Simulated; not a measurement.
We consider chalcopyrite CdSnP₂, described by r²SCAN (PAW).

The input as run:

Input:
```yaml
crystal:
  lattice:
    - [-3.0055061719, 3.0055061719, 5.8760587511]
    - [3.0055061719, -3.0055061719, 5.8760587511]
    - [3.0055061719, 3.0055061719, -5.8760587511]
  atoms:
    - { symbol: Cd, position: [0.0, 0.0, 0.0] }
    - { symbol: Cd, position: [0.75, 0.25, 0.5] }
    - { symbol: Sn, position: [0.5, 0.5, 0.0] }
    - { symbol: Sn, position: [0.25, 0.75, 0.5] }
    - { symbol: P, position: [0.875, 0.8673663619, 0.4923663619] }
    - { symbol: P, position: [0.1326336381, 0.625, 0.0076336381] }
    - { symbol: P, position: [0.375, 0.3826336381, 0.5076336381] }
    - { symbol: P, position: [0.6173663619, 0.125, 0.9923663619] }
basis:
  ecutwfc: 560
  ecutrho_ratio: 4
  xc_grid: 3
kpoints:
  mp_grid: { grid: [8, 8, 8] }
hamiltonian:
  xc: r2scan
  dispersion: none
  pseudopotentials: { kind: paw }
scf:
  occupations: { method: fermi_dirac, width: 0.01 }
output:
  forces: true
  stress: true
  eigenvalues: true
relax:
  f_tol: 0.004
  escape_saddle: false
  max_steps: 80
  cell: { stress_tol: 0.02, fix: [volume] }
```

Output (set-up and result lines):

```
Relaxation: its limit of steps is 80 (relax.max_steps)
Crystal: 8 atoms, lattice volume = 212.315 Å³
Basis set: ecut = 560 eV, 6403 PW (Γ), exchange–correlation on 180×180×180 points (27 copies of the dense FFT grid, shifted against one another)
Bands: 53, of which v1, the nominal top of the filled ones, is band 44 counted from 1 (43 counted from 0)
Symmetry: 8 space group operations
Space group: I-42d (ITA 122), of the structure as read, at distance tolerance 6.0e-5 Å
k-points: 59 of 512 (time reversal used)
Functional: x = r2scan, c = r2scan; τ floored in thin density (d = 2e-4 eV/Å³)
SCF iter   1: F=—  HF=-31651.640842 eV  |F-HF|=—  |Δ(HF+E_count)|=         —  Δρ=4.99e-3  dr2=3.03e-2  dr2_τ=3.78e-2
SCF iter   2: F=—  HF=-31651.672396 eV  |F-HF|=—  |Δ(HF+E_count)|=   3.16e-2  Δρ=2.73e-3  dr2=8.07e-3  dr2_τ=7.94e-4
  ...
SCF 1 converged in 7 iterations: F = -31651.674185 eV  dr2 = 2.53e-8
Crystal: 8 atoms, lattice volume = 212.315 Å³
Basis set: ecut = 560 eV, 6411 PW (Γ), exchange–correlation on 180×180×180 points (27 copies of the dense FFT grid, shifted against one another)
Initial density: handed on by an earlier stage of this run
SCF 2 converged in 5 iterations: F = -31651.675007 eV  dr2 = 7.87e-8
Crystal: 8 atoms, lattice volume = 212.315 Å³
SCF 3 converged in 5 iterations: F = -31651.675197 eV  dr2 = 1.03e-8
Crystal: 8 atoms, lattice volume = 212.315 Å³
SCF iter   4: F=—  HF=-31651.675197 eV  |F-HF|=—  |Δ(HF+E_count)|=   1.26e-9  Δρ=9.95e-8  dr2=2.77e-11  dr2_τ=1.53e-12
SCF iter   5: F=-31651.675197 eV  HF=-31651.675197 eV  |F-HF|=3.64e-12  |Δ(HF+E_count)|=  7.28e-12  Δρ=3.82e-8  dr2=3.71e-12  dr2_τ=2.08e-13
SCF 4 converged in 5 iterations: F = -31651.675197 eV  dr2 = 3.71e-12
SCF converged after 5 iterations
Free energy (F): -31651.675197 eV
Internal energy: -31651.675197 eV  (E = F + TS)
E sigma→0 (E₀):  -31651.675197 eV
Fermi energy:    7.158852 eV
--- Forces (eV/Å), atoms counted from 1 ---
  atom   1  Cd     0.00000000     0.00000000     0.00000000
  atom   2  Cd     0.00000000    -0.00000000     0.00000000
  atom   3  Sn     0.00000000    -0.00000000    -0.00000000
  atom   4  Sn     0.00000000     0.00000000    -0.00000000
  atom   5  P     -0.00004023    -0.00000000     0.00000000
  atom   6  P      0.00000000     0.00004023     0.00000000
  atom   7  P      0.00004023     0.00000000     0.00000000
  atom   8  P     -0.00000000    -0.00004023    -0.00000000
--- Stress (GPa, compression-positive) ---
       -2.324878       0.000000       0.000000
        0.000000      -2.324878      -0.000000
        0.000000      -0.000000      -2.328601
  P = ⅓ Tr σ = -2.3261 GPa (-23.261 kbar)
```

The cell is one volume of an energy–volume scan, off the minimum.

The PAW data were made under PBE.

Note: the relaxation could not lower the start's symmetry, so the cell can be a saddle point above a distorted one.
